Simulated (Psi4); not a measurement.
# UMN15/cc-pVQZ-DK (sfX2C, density fitting, sweep point 3) run of CH4NO (SMILES CN[O])

What is the vertical ionisation energy of CH4NO at UMN15/cc-pVQZ-DK (sfX2C, density fitting, sweep point 3)? 

The results are computed with Psi4 1.11.

## (1) The system as given

The species is CH4NO (7 atoms), meant as a doublet with charge 0. SMILES: `CN[O]`. The coordinates come from a GFN2-xTB relaxation.

Bond lengths: C1–N2 1.433 Å, N2–O3 1.274 Å, C1–H4 1.096 Å, C1–H5 1.089 Å, C1–H6 1.091 Å, N2–H7 1.020 Å. Angles: C1–N2–O3 122.3°, C1–N2–H7 117.9°, O3–N2–H7 117.6°, N2–C1–H4 111.4°, N2–C1–H5 108.2°, N2–C1–H6 109.7°, H4–C1–H5 108.8°, H4–C1–H6 108.6°, H5–C1–H6 110.1°.

## (2) A single-point energy at UMN15/cc-pVQZ-DK (sfX2C, density fitting, sweep point 3)

calc.in reads:

```
memory 1600 MB

molecule {
  0 2
  C      0.61438776     0.59292047    -0.81152399
  N     -0.62712451    -0.89438848     1.08011076
  O     -2.84711807    -1.77547328     0.77376726
  H      0.42197584     2.61904703    -0.42715369
  H     -0.25433824     0.17721852    -2.62925155
  H      2.62050211     0.11924172    -0.86114819
  H      0.07171511    -0.83858487     2.87519940
  units au
  symmetry c1
}

set {
  reference uks
  puream true
  scf_type df
  dft_radial_points 99
  dft_spherical_points 590
  maxiter 150
  relativistic x2c
}

e_tot, wfn = energy("mn15/cc-pVQZ-DK", return_wfn=True)
```

The run is started by

```console
$ psi4 -n 1 calc.in calc.out
```

calc.out, cut to the lines that bear on the results:

```text
[...]
  Running in c1 symmetry.
[...]
  Nuclear repulsion =   76.794418491726560
[...]
  Multiplicity = 2
[...]
  Nalpha       = 13
  Nbeta        = 12
[...]
    Number of basis functions: 285
[...]
    WARNING: The X2C and Dirac Hamiltonians have substatially different eigenvalues!
             This is probably caused by the recontraction of the basis set.
[...]
   @DF-UKS iter   1:  -170.23785771743914   -3.23868e-01   2.25001e-03 ADIIS/DIIS
[...]
   @DF-UKS iter   9:  -170.42057664883959   -7.23577e-07   5.01613e-07 DIIS
[...]
   @S^2 Observed:                7.530693832E-01
[...]
    Orbital Energies [Eh]
    ---------------------
    Alpha Occupied:
       1A    -18.848730     2A    -14.206525     3A    -10.096846
       4A     -1.139898     5A     -0.875339     6A     -0.720091
       7A     -0.577962     8A     -0.531720     9A     -0.518745
      10A     -0.452806    11A     -0.435214    12A     -0.325738
      13A     -0.245832
    Alpha Virtual:
      14A      0.064996    15A      0.094422    16A      0.129912
      17A      0.135311    18A      0.163414    19A      0.200639
      20A      0.231739    21A      0.250905    22A      0.318372
      23A      0.353259    24A      0.360297    25A      0.391944
[...]
  @DF-UKS Final Energy:  -170.42057664883959
   => Energetics <=
    Nuclear Repulsion Energy =             76.7944184917265602
    One-Electron Energy =                -383.7033976075648525
    Two-Electron Energy =                 149.3226366826918365
    DFT Exchange-Correlation Energy =     -12.8342342156931295
    Empirical Dispersion Energy =           0.0000000000000000
    VV10 Nonlocal Energy =                  0.0000000000000000
    Total Energy =                       -170.4205766488395852
[...]
 Multipole Moments:
 ------------------------------------------------------------------------------------
     Multipole            Electronic (a.u.)      Nuclear  (a.u.)        Total (a.u.)
 ------------------------------------------------------------------------------------
 L = 1.  Multiply by 2.5417464519 to convert [e a0] to [Debye]
 Dipole X            :         -2.1886793            3.3131453            1.1244660
 Dipole Y            :         -1.7694988            2.3951197            0.6256209
 Dipole Z            :          1.3457819           -1.2376387            0.1081432
 Magnitude           :                                                    1.2913250
[...]
```

Run time: 3.5 min. Hardware: 1 thread of Intel Xeon 6975P-C (Granite Rapids), shared host; peak memory 1.4 GiB.

## (3) The singlet cation, same level

job.inp reads:

```
memory 1600 mb

molecule system {
  1 1
  C      0.61438776     0.59292047    -0.81152399
  N     -0.62712451    -0.89438848     1.08011076
  O     -2.84711807    -1.77547328     0.77376726
  H      0.42197584     2.61904703    -0.42715369
  H     -0.25433824     0.17721852    -2.62925155
  H      2.62050211     0.11924172    -0.86114819
  H      0.07171511    -0.83858487     2.87519940
  units bohr
  symmetry c1
}

set globals {
  basis cc-pVQZ-DK
  puream true
  scf_type df
  dft_radial_points 99
  dft_spherical_points 590
  relativistic x2c
}

energy("mn15")
```

The run is started by

```console
$ psi4 -i job.inp -o job.out -n 1
```

job.out, cut to the lines that bear on the results:

```text
[...]
  Running in c1 symmetry.
[...]
  Nuclear repulsion =   76.794418491726560
[...]
  Multiplicity = 1
[...]
  Nalpha       = 12
  Nbeta        = 12
[...]
    Number of basis functions: 285
[...]
    WARNING: The X2C and Dirac Hamiltonians have substatially different eigenvalues!
             This is probably caused by the recontraction of the basis set.
[...]
   @DF-RKS iter   1:  -169.99090443340458   -7.69147e-02   1.78170e-03 DIIS/ADIIS
[...]
   @DF-RKS iter   9:  -170.10021847589655   -1.99903e-07   4.21189e-07 DIIS
[...]
    Orbital Energies [Eh]
    ---------------------
    Doubly Occupied:
       1A    -19.235621     2A    -14.598745     3A    -10.355059
       4A     -1.484739     5A     -1.187404     6A     -1.015960
       7A     -0.883487     8A     -0.830919     9A     -0.820076
      10A     -0.708653    11A     -0.694973    12A     -0.654025
[...]
  @DF-RKS Final Energy:  -170.10021847589655
   => Energetics <=
    Nuclear Repulsion Energy =             76.7944184917265602
    One-Electron Energy =                -375.8045214510369192
    Two-Electron Energy =                 141.5145589971291429
    DFT Exchange-Correlation Energy =     -12.6046745137153327
    Empirical Dispersion Energy =           0.0000000000000000
    VV10 Nonlocal Energy =                  0.0000000000000000
    Total Energy =                       -170.1002184758965541
[...]
 Multipole Moments:
 ------------------------------------------------------------------------------------
     Multipole            Electronic (a.u.)      Nuclear  (a.u.)        Total (a.u.)
 ------------------------------------------------------------------------------------
 L = 1.  Multiply by 2.5417464519 to convert [e a0] to [Debye]
 Dipole X            :         -2.1386881            3.3131453            1.1744572
 Dipole Y            :         -1.7719806            2.3951197            0.6231392
 Dipole Z            :          1.5129735           -1.2376387            0.2753348
 Magnitude           :                                                    1.3577413
[...]
```

Wall time 2.2 min (1 thread of Intel Xeon 6975P-C (Granite Rapids), shared host); peak memory 1.4 GiB.

## (4) Results

Level: UMN15/cc-pVQZ-DK (sfX2C, density fitting, sweep point 3).

```
                                          quantity          value
                       doublet CH4NO: total energy  -170.42058 Eh
                      doublet CH4NO: dipole moment         3.28 D
 doublet CH4NO: HOMO energy (highest over α and β)       -6.69 eV
  doublet CH4NO: LUMO energy (lowest over α and β)       -0.67 eV
                               doublet CH4NO: ⟨S²⟩          0.753
                      singlet cation: total energy  -170.10022 Eh
                       singlet cation: HOMO energy      -17.80 eV
                       singlet cation: LUMO energy      -10.73 eV
                     singlet cation: HOMO–LUMO gap        7.06 eV
vertical ionisation energy (to the singlet cation)       8.717 eV
```

**Reading.** Removing an electron at fixed nuclei costs 8.72 eV (201 kcal/mol). Only the singlet of the ionised species was computed; a triplet could lie lower.
